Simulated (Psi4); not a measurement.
**C2H3Cl2F (1,1-dichloro-1-fluoroethane): r2SCAN/6-31G(d) (spherical functions)**

Aim: the vertical ionisation energy of C2H3Cl2F (1,1-dichloro-1-fluoroethane) at r2SCAN/6-31G* (spherical functions), from 2 runs. 

Program for the calculation: Psi4 1.11.

3 further runs of the same task are left out: 3 that didn't finish.

**1. The structure to begin with**

C2H3Cl2F has 8 atoms, charge 0, and is taken as a singlet. As SMILES, `CC(F)(Cl)Cl`. The coordinates come from a PBE0-D4/def2-TZVP relaxation.

Bond lengths: C1–C2 1.502 Å, C2–F3 1.348 Å, C2–Cl4 1.776 Å, C2–Cl5 1.776 Å, C1–H6 1.091 Å, C1–H7 1.091 Å, C1–H8 1.088 Å. Some angles: C1–C2–F3 110.1°, C1–C2–Cl4 111.1°, C1–C2–Cl5 111.1°, F3–C2–Cl4 107.6°, F3–C2–Cl5 107.6°, Cl4–C2–Cl5 109.3°, C2–C1–H6 108.9°, C2–C1–H7 108.9°, C2–C1–H8 110.1°, H6–C1–H7 109.8°.

**2. Energy and gradient at r2SCAN/6-31G(d) (spherical functions)**

The input, c2h3cl2f.json:

```json
{
 "schema_name": "qcschema_input",
 "schema_version": 1,
 "molecule": {
  "schema_name": "qcschema_molecule",
  "schema_version": 2,
  "symbols": ["C", "C", "F", "Cl", "Cl", "H", "H", "H"],
  "geometry": [-0.25227844, -0.95601245, 1.22132999, 0.37681139, 0.73944983, -0.96621697, 2.87918672, 1.21547184, -1.01553882, -0.43917235, -0.70430093, -3.88508794, -1.21150342, 3.68534389, -0.70486784, 0.30878125, -0.02229877, 2.97064947, 0.78404737, -2.72498507, 1.01270423, -2.27163977, -1.34038274, 1.26158116],
  "molecular_charge": 0,
  "molecular_multiplicity": 1,
  "fix_symmetry": "c1"
 },
 "driver": "gradient",
 "model": {
  "method": "r2scan",
  "basis": "6-31G*"
 },
 "keywords": {
  "reference": "rks",
  "puream": true,
  "e_convergence": 1e-09,
  "d_convergence": 1e-08,
  "scf_type": "pk",
  "dft_radial_points": 99,
  "dft_spherical_points": 590,
  "scf_properties": ["DIPOLE", "MULLIKEN_CHARGES", "MAYER_INDICES"]
 }
}
```

The run is started by

```console
$ psi4 --qcschema c2h3cl2f.json -n 1 --memory 1600MB
```

stdout:

```text
[...]
  Running in c1 symmetry.
[...]
  Nuclear repulsion =  300.005224920143007
[...]
  Multiplicity = 1
[...]
  Nalpha       = 29
  Nbeta        = 29
[...]
    Number of basis functions: 84
[...]
   @RKS iter   1: -1097.91077877420753   -1.79235e-02   6.68561e-03 ADIIS/DIIS
[...]
   @RKS iter  12: -1098.06581627528362    2.27374e-13   1.46518e-09 DIIS
[...]
    Orbital Energies [Eh]
    ---------------------
    Doubly Occupied:
       1A   -101.200252     2A   -101.200231     3A    -24.532310
       4A    -10.252644     5A    -10.069274     6A     -9.378401
       7A     -9.378369     8A     -7.124577     9A     -7.124560
      10A     -7.113666    11A     -7.113657    12A     -7.113507
      13A     -7.113501    14A     -1.214549    15A     -0.877040
      16A     -0.800565    17A     -0.734018    18A     -0.599172
      19A     -0.504771    20A     -0.492181    21A     -0.476911
      22A     -0.404290    23A     -0.401784    24A     -0.361333
      25A     -0.358680    26A     -0.317540    27A     -0.301530
      28A     -0.296144    29A     -0.283426
[...]
  @RKS Final Energy: -1098.06581627528362
   => Energetics <=
    Nuclear Repulsion Energy =            300.0052249201430072
    One-Electron Energy =               -2111.5954077302239966
    Two-Electron Energy =                 792.3640070481510520
    DFT Exchange-Correlation Energy =     -78.8396405133538281
    Empirical Dispersion Energy =           0.0000000000000000
    VV10 Nonlocal Energy =                  0.0000000000000000
    Total Energy =                      -1098.0658162752836233
[...]
 Multipole Moments:
 ------------------------------------------------------------------------------------
     Multipole            Electronic (a.u.)      Nuclear  (a.u.)        Total (a.u.)
 ------------------------------------------------------------------------------------
 L = 1.  Multiply by 2.5417464519 to convert [e a0] to [Debye]
 Dipole X            :          1.0989456           -1.2219839           -0.1230383
 Dipole Y            :          3.6043150           -4.0997213           -0.4954063
 Dipole Z            :         -4.7082046            5.3622794            0.6540748
 Magnitude           :                                                    0.8296865
[...]
  Mulliken Charges: (a.u.)
   Center  Symbol    Alpha    Beta     Spin     Total
       1     C     3.27058  3.27058  0.00000 -0.54115
       2     C     2.93422  2.93422  0.00000  0.13155
       3     F     4.63427  4.63427  0.00000 -0.26853
       4    CL     8.49576  8.49576  0.00000  0.00848
       5    CL     8.49575  8.49575  0.00000  0.00851
       6     H     0.38932  0.38932  0.00000  0.22136
       7     H     0.38932  0.38932  0.00000  0.22136
       8     H     0.39079  0.39079  0.00000  0.21842
   Total alpha = 29.00000, Total beta = 29.00000, Total charge = -0.00000
[...]
  -Total Gradient:
     Atom            X                  Y                   Z
    ------   -----------------  -----------------  -----------------
       1        0.001026423375     0.000972198803    -0.001078322673
       2       -0.000912585121     0.002102174379    -0.003105685379
       3       -0.007307717622    -0.000858598399    -0.000585714435
       4        0.001877808587     0.005175566412     0.008521877188
       5        0.004379198647    -0.009006726250    -0.001739167642
       6       -0.001015026902    -0.001106965305    -0.002339128931
       7       -0.001612206309     0.002260308873     0.000104679545
       8        0.002795506656     0.001066122492    -0.000798994352
[...]
```

The result, in JSON:

```text
{
 "driver": "gradient",
 "model": {
  "method": "r2scan",
  "basis": "6-31G*"
 },
 "success": true,
 "return_result": [0.00102642337461685, 0.0009721988025570005, -0.001078322673100332, -0.0009125851207260338, 0.0021021743789568573, -0.0031056853793372044, -0.007307717622095533, -0.0008585983994037344, -0.000585714434879727, 0.0018778085871775305, 0.005175566412228438, 0.008521877188414878, 0.004379198647033802, -0.009006726249801977, -0.001739167641559963, -0.0010150269020900993, -0.001106965304508739, -0.002339128931404061, -0.001612206308794828, 0.002260308873092781, 0.00010467954461380533, 0.0027955066561855813, 0.0010661224924864293, -0.0007989943517663404],
 "properties": {
  "calcinfo_nbasis": 84,
  "calcinfo_nmo": 84,
  "calcinfo_nalpha": 29,
  "calcinfo_nbeta": 29,
  "calcinfo_natom": 8,
  "nuclear_repulsion_energy": 300.005224920143,
  "return_energy": -1098.0658162752836,
  "return_gradient": [0.00102642337461685, 0.0009721988025570005, -0.001078322673100332, -0.0009125851207260338, 0.0021021743789568573, -0.0031056853793372044, -0.007307717622095533, -0.0008585983994037344, -0.000585714434879727, 0.0018778085871775305, 0.005175566412228438, 0.008521877188414878, 0.004379198647033802, -0.009006726249801977, -0.001739167641559963, -0.0010150269020900993, -0.001106965304508739, -0.002339128931404061, -0.001612206308794828, 0.002260308873092781, 0.00010467954461380533, 0.0027955066561855813, 0.0010661224924864293, -0.0007989943517663404],
  "scf_one_electron_energy": -2111.595407730224,
  "scf_two_electron_energy": 792.364007048151,
  "scf_xc_energy": -78.83964051335383,
  "scf_dipole_moment": [-0.12303828086207735, -0.49540631708724847, 0.6540747632521242],
  "scf_total_energy": -1098.0658162752836,
  "scf_total_gradient": [0.00102642337461685, 0.0009721988025570005, -0.001078322673100332, -0.0009125851207260338, 0.0021021743789568573, -0.0031056853793372044, -0.007307717622095533, -0.0008585983994037344, -0.000585714434879727, 0.0018778085871775305, 0.005175566412228438, 0.008521877188414878, 0.004379198647033802, -0.009006726249801977, -0.001739167641559963, -0.0010150269020900993, -0.001106965304508739, -0.002339128931404061, -0.001612206308794828, 0.002260308873092781, 0.00010467954461380533, 0.0027955066561855813, 0.0010661224924864293, -0.0007989943517663404],
  "scf_iterations": 12
 }
}
```

Run time: 56 s. Hardware: 1 thread of Intel Xeon at 2.70GHz, shared host; peak memory 1.1 GiB.

**3. The doublet cation: a single-point energy at U-r2SCAN/6-31G(d) (spherical functions)**

The input, run_ase.py:

```python
import numpy as np
from ase.calculators.psi4 import Psi4
from ase import Atoms

mol = Atoms(['C', 'C', 'F', 'Cl', 'Cl', 'H', 'H', 'H'], positions=[
    [-0.133500, -0.505900, 0.646300],
    [0.199400, 0.391300, -0.511300],
    [1.523600, 0.643200, -0.537400],
    [-0.232400, -0.372700, -2.055900],
    [-0.641100, 1.950200, -0.373000],
    [0.163400, -0.011800, 1.572000],
    [0.414900, -1.442000, 0.535900],
    [-1.202100, -0.709300, 0.667600],
])
calc = Psi4(atoms=mol, method='r2scan', basis='6-31G*', memory='1600MB', num_threads=1, charge=1, multiplicity=2, label='calc', reference='uks')
calc.psi4.set_options({'puream': True, 'e_convergence': 1e-09, 'd_convergence': 1e-08, 'scf_type': 'pk', 'dft_radial_points': 99, 'dft_spherical_points': 590, 'maxiter': 100})
mol.calc = calc

print(f'energy: {mol.get_potential_energy():.6f} eV')
```

The run is started by

```console
$ python run_ase.py
```

calc.dat:

```text
[...]
  Running in c1 symmetry.
[...]
  Nuclear repulsion =  300.005224811808034
[...]
  Multiplicity = 2
[...]
  Nalpha       = 29
  Nbeta        = 28
[...]
    Number of basis functions: 84
[...]
   @UKS iter   1: -1097.50611871877823    3.86737e-01   6.68279e-03 ADIIS/DIIS
[...]
   @UKS iter  18: -1097.66027869571917    2.27374e-13   9.15723e-09 DIIS
[...]
   @S^2 Observed:                7.530816131E-01
[...]
    Orbital Energies [Eh]
    ---------------------
    Alpha Occupied:
       1A   -101.495844     2A   -101.495823     3A    -24.752369
       4A    -10.485077     5A    -10.264633     6A     -9.670105
       7A     -9.670074     8A     -7.416437     9A     -7.416415
      10A     -7.412587    11A     -7.412578    12A     -7.402363
      13A     -7.402357    14A     -1.432559    15A     -1.143388
      16A     -1.080686    17A     -0.951467    18A     -0.825948
      19A     -0.739964    20A     -0.732933    21A     -0.689685
      22A     -0.622859    23A     -0.613183    24A     -0.599596
      25A     -0.593163    26A     -0.570717    27A     -0.558470
      28A     -0.550920    29A     -0.550854
    Alpha Virtual:
[...]
  @UKS Final Energy: -1097.66027869571917
   => Energetics <=
    Nuclear Repulsion Energy =            300.0052248118080342
    One-Electron Energy =               -2096.9606118904612231
    Two-Electron Energy =                 777.7547893505035290
    DFT Exchange-Correlation Energy =     -78.4596809675695965
    Empirical Dispersion Energy =           0.0000000000000000
    VV10 Nonlocal Energy =                  0.0000000000000000
    Total Energy =                      -1097.6602786957191711
[...]
 Multipole Moments:
 ------------------------------------------------------------------------------------
     Multipole            Electronic (a.u.)      Nuclear  (a.u.)        Total (a.u.)
 ------------------------------------------------------------------------------------
 L = 1.  Multiply by 2.5417464519 to convert [e a0] to [Debye]
 Dipole X            :          0.6089143           -1.2219839           -0.6130696
 Dipole Y            :          3.6848618           -4.0997213           -0.4148596
 Dipole Z            :         -4.9385274            5.3622794            0.4237520
 Magnitude           :                                                    0.8529528
[...]
```

Standard output:

```text
energy: -29868.857567 eV
```

Wall time 90 s (1 thread of Intel Xeon at 2.70GHz, shared host); peak memory 1.1 GiB.

**4. Summary of results**

At r2SCAN/6-31G* (spherical functions):

| quantity | value |
| --- | --- |
| singlet C2H3Cl2F: total energy | -1098.06582 Eh |
| singlet C2H3Cl2F: dipole moment | 2.11 D |
| singlet C2H3Cl2F: HOMO energy | -7.71 eV |
| singlet C2H3Cl2F: LUMO energy | -1.01 eV |
| singlet C2H3Cl2F: HOMO–LUMO gap | 6.71 eV |
| singlet C2H3Cl2F: largest force on an atom | 0.523 eV/Å |
| doublet cation: total energy | -1097.66028 Eh |
| doublet cation: HOMO energy (highest over α and β) | -14.70 eV |
| doublet cation: LUMO energy (lowest over α and β) | -14.29 eV |
| doublet cation: ⟨S²⟩ | 0.753 |
| vertical ionisation energy (to the doublet cation) | 11.035 eV |

What this shows: Removing an electron at fixed nuclei costs 11.04 eV (254 kcal/mol). The largest force (singlet C2H3Cl2F) is 0.52 eV/Å: the shape isn't a stationary point for this species at this level. The negative HOMO energy of the first species, 7.71 eV, lies 3.32 eV below that difference. Mulliken charges (singlet C2H3Cl2F) run from -0.54 on C1 to +0.22 on H6.
